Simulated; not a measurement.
## Nudged elastic band run: AlH2S2

Input:

```yaml
crystal:
  periodic: [false, false, false]
  atoms:
    - { symbol: S, position_ang: [-1.87287, -0.405699, -0.258389] }
    - { symbol: Al, position_ang: [-0.488091, 1.241175, 0.266371] }
    - { symbol: S, position_ang: [1.694764, 0.876145, 0.350675] }
    - { symbol: H, position_ang: [-0.920434, -1.356259, -0.398662] }
    - { symbol: H, position_ang: [1.636632, -0.428864, -0.001395] }
magnetization:
  spin_polarized: true
  initial_magnetization: 1
basis:
  gaussian: { orbitals: "6-31G*" }
hamiltonian:
  xc: r2scan
neb:
  order_check: false
  images: 7
  f_tol: 0.03
  max_iterations: 25
  final_atoms:
    - { symbol: S, position_ang: [-1.94478591, -0.02597365, -0.15569356] }
    - { symbol: Al, position_ang: [0.20787822, -0.51670089, -0.11600118] }
    - { symbol: S, position_ang: [1.48328584, 1.21035384, 0.40006964] }
    - { symbol: H, position_ang: [-2.34323408, -1.27114813, -0.49280064] }
    - { symbol: H, position_ang: [2.64685694, 0.52996683, 0.32302575] }
  initial_path:
    images:
      - { positions_ang: [[-1.87287, -0.405699, -0.258389], [-0.488091, 1.241175, 0.266371], [1.694764, 0.876145, 0.350675], [-0.920434, -1.356259, -0.398662], [1.636632, -0.428864, -0.001395]] }
      - { positions_ang: [[-1.91820102, -0.34208699, -0.34970433], [-0.42346804, 1.01222575, 0.3554693], [1.7075055, 0.77466851, 0.15953596], [-1.15564353, -1.38923603, -0.4013329], [1.8398081, -0.12907324, 0.19463198]] }
      - { positions_ang: [[-1.96353205, -0.27847499, -0.44101967], [-0.35884509, 0.78327651, 0.4445676], [1.72024701, 0.67319202, -0.03160308], [-1.39085306, -1.42221306, -0.4040038], [2.04298419, 0.17071752, 0.39065895]] }
      - { positions_ang: [[-2.00886307, -0.21486298, -0.532335], [-0.29422213, 0.55432726, 0.5336659], [1.73298851, 0.57171553, -0.22274212], [-1.62606259, -1.45519009, -0.40667471], [2.24616029, 0.47050828, 0.58668593]] }
      - { positions_ang: [[-2.0541941, -0.15125098, -0.62365033], [-0.22959918, 0.32537802, 0.6227642], [1.74573001, 0.47023904, -0.41388116], [-1.86127212, -1.48816713, -0.40934561], [2.44933639, 0.77029904, 0.7827129]] }
      - { positions_ang: [[-2.02684205, -0.11993165, -0.50666114], [-0.12022983, 0.11485829, 0.43807286], [1.68011897, 0.65526774, -0.21039346], [-1.98176261, -1.43391238, -0.43020937], [2.49871653, 0.71021599, 0.66779111]] }
      - { positions_ang: [[-1.99949001, -0.08861231, -0.38967195], [-0.01086048, -0.09566143, 0.25338151], [1.61450792, 0.84029644, -0.00690576], [-2.1022531, -1.37965763, -0.45107313], [2.54809667, 0.65013293, 0.55286933]] }
      - { positions_ang: [[-1.97213796, -0.05729298, -0.27268276], [0.09850887, -0.30618116, 0.06869017], [1.54889688, 1.02532514, 0.19658194], [-2.22274359, -1.32540288, -0.47193689], [2.5974768, 0.59004988, 0.43794754]] }
      - { positions_ang: [[-1.94478591, -0.02597365, -0.15569356], [0.20787822, -0.51670089, -0.11600118], [1.48328584, 1.21035384, 0.40006964], [-2.34323408, -1.27114813, -0.49280064], [2.64685694, 0.52996683, 0.32302575]] }
```

Run as:

```bash
$ dft run input.yaml --threads 1 --pin off --max-ram 2048MiB --backend cpu --events-out ev --progress --plain --runs-dir out
```

Output, in part (warnings, iteration lines, the closing report on the highest movable image, with atoms numbered from 0):

```
NEB end point (image 0): max|allowed force component| = 1.153e-3 eV/Å (the criterion of neb.relax_end_points is 1.000e-2)
NEB end point (image 8): max|allowed force component| = 5.952e-3 eV/Å (the criterion of neb.relax_end_points is 1.000e-2)
NEB iter   1: max|band force component| = 7.606e1 eV/Å  barrier→ = 19.1389 eV  barrier← = 19.2392 eV  Δτ_max = 0.2000 Å  (261 SCF iters)
NEB iter   2: max|band force component| = 2.622e1 eV/Å  barrier→ = 5.3254 eV  barrier← = 5.4257 eV  Δτ_max = 0.1987 Å  (263 SCF iters)
NEB iter   3: max|band force component| = 1.407e1 eV/Å  barrier→ = 2.3961 eV  barrier← = 2.4964 eV  Δτ_max = 0.1967 Å  (253 SCF iters)
NEB iter   4: max|band force component| = 5.718e0 eV/Å  barrier→ = 0.7406 eV  barrier← = 0.8409 eV  Δτ_max = 0.1775 Å  (253 SCF iters)
NEB iter   5: max|band force component| = 2.584e0 eV/Å  barrier→ = 0.2924 eV  barrier← = 0.3927 eV  Δτ_max = 0.1144 Å  (233 SCF iters)
NEB iter   6: max|band force component| = 1.059e0 eV/Å  barrier→ = 0.1460 eV  barrier← = 0.2462 eV  Δτ_max = 0.0814 Å  (230 SCF iters)
NEB iter   7: max|band force component| = 4.123e-1 eV/Å  barrier→ = 0.1112 eV  barrier← = 0.2115 eV  CI = image 2  Δτ_max = 0.1261 Å  (228 SCF iters)
NEB iter   8: max|band force component| = 1.511e-1 eV/Å  barrier→ = 0.1020 eV  barrier← = 0.2023 eV  CI = image 2  Δτ_max = 0.1976 Å  (225 SCF iters)
NEB iter   9: max|band force component| = 1.745e-1 eV/Å  barrier→ = 0.1092 eV  barrier← = 0.2095 eV  CI = image 2  Δτ_max = 0.0411 Å  (219 SCF iters)
NEB iter  10: max|band force component| = 7.286e-2 eV/Å  barrier→ = 0.1099 eV  barrier← = 0.2102 eV  CI = image 2  Δτ_max = 0.0100 Å  (218 SCF iters)
NEB iter  11: max|band force component| = 2.615e-2 eV/Å  barrier→ = 0.1098 eV  barrier← = 0.2101 eV  CI = image 2  Δτ_max = 0.0000 Å  (399 SCF iters)
Total energy: -28297.78765260 eV, -1039.9245153037 hartree
Atom 0 at    -1.983486    -0.458257    -0.053307 Å, force     0.008629    -0.010757    -0.007734 eV/Å
Atom 1 at    -0.426142     1.061701     0.345593 Å, force    -0.001743     0.000538     0.000240 eV/Å
Atom 2 at     1.655569     0.650277    -0.358436 Å, force     0.002362    -0.001204    -0.000002 eV/Å
Atom 3 at    -1.150264    -1.277526    -0.735794 Å, force    -0.009966     0.010633     0.007703 eV/Å
Atom 4 at     1.954324    -0.049697     0.760544 Å, force     0.000719     0.000790    -0.000207 eV/Å
Dipole moment:     0.082772    -0.027199     0.176327 e Å
```

The forces met the threshold. The profile has 2 maxima (images 2, 6) with wells between them (image 4): this band takes more than one step, which may be the mechanism or a detour left from its start path. A vibrational analysis at the climbing image gives one clearly imaginary mode, 230i cm⁻¹: a first-order saddle point.

Final band (atoms are numbered from 1 in the order of the input):

```json
{"image": "0", "path coordinate (Å)": "0.00", "energy (kJ/mol)": "0.0", "dihedral S1–Al2–S3–H5 (°)": "1"}
{"image": "1", "path coordinate (Å)": "0.70", "energy (kJ/mol)": "3.1", "dihedral S1–Al2–S3–H5 (°)": "-33"}
{"image": "2", "path coordinate (Å)": "1.39", "energy (kJ/mol)": "10.6", "dihedral S1–Al2–S3–H5 (°)": "-85"}
{"image": "3", "path coordinate (Å)": "1.99", "energy (kJ/mol)": "3.4", "dihedral S1–Al2–S3–H5 (°)": "-128"}
{"image": "4", "path coordinate (Å)": "2.58", "energy (kJ/mol)": "-5.4", "dihedral S1–Al2–S3–H5 (°)": "-165"}
{"image": "5", "path coordinate (Å)": "3.17", "energy (kJ/mol)": "1.3", "dihedral S1–Al2–S3–H5 (°)": "-174"}
{"image": "6", "path coordinate (Å)": "3.76", "energy (kJ/mol)": "7.2", "dihedral S1–Al2–S3–H5 (°)": "180"}
{"image": "7", "path coordinate (Å)": "4.36", "energy (kJ/mol)": "-2.7", "dihedral S1–Al2–S3–H5 (°)": "175"}
{"image": "8", "path coordinate (Å)": "4.95", "energy (kJ/mol)": "-9.7", "dihedral S1–Al2–S3–H5 (°)": "180"}
```

Time of the run: 8.7 min on 1 thread of Intel(R) Xeon(R) Platinum 8488C (Sapphire Rapids), on a shared host, peak memory 0.19 GiB.
